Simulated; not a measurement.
## Cohesive energies

Each row is free atoms less the crystal, per atom. Values in eV/atom.

All numbers come from an electronic-structure code, plane waves with PAW, its PAW set soft_1, cutoff 420 eV, 500 eV for r2SCAN. The structures are at rest with PBE; other levels are single points on them. Neutral cells; Fermi-Dirac smearing of at most 0.10 eV in the solids, energies taken to zero width. The lattices are those relaxed with PBE, so at other levels the solids can be strained, which adds to the spread. A dispersion term (D3(BJ), or D4 for r2SCAN) was computed beside these levels and is taken off wherever the name lacks it. Nuclei at rest; no vibrational terms. The runs are scalar-relativistic, without spin-orbit coupling.

```csv
system,PBE,r2SCAN
Ta (bcc),8.13,7.95
Re (hcp),7.83,7.53
Hf (hcp),6.41,6.35
Zn (hcp),1.10,1.46
Os (hcp),8.41,8.11
Ir (fcc),7.34,7.12
```

What the rows show:
- r2SCAN less PBE: mean -0.12, median -0.20, from -0.30 to 0.36 eV/atom.

The six rows are a draw from the systems computed at all these levels, not a survey.
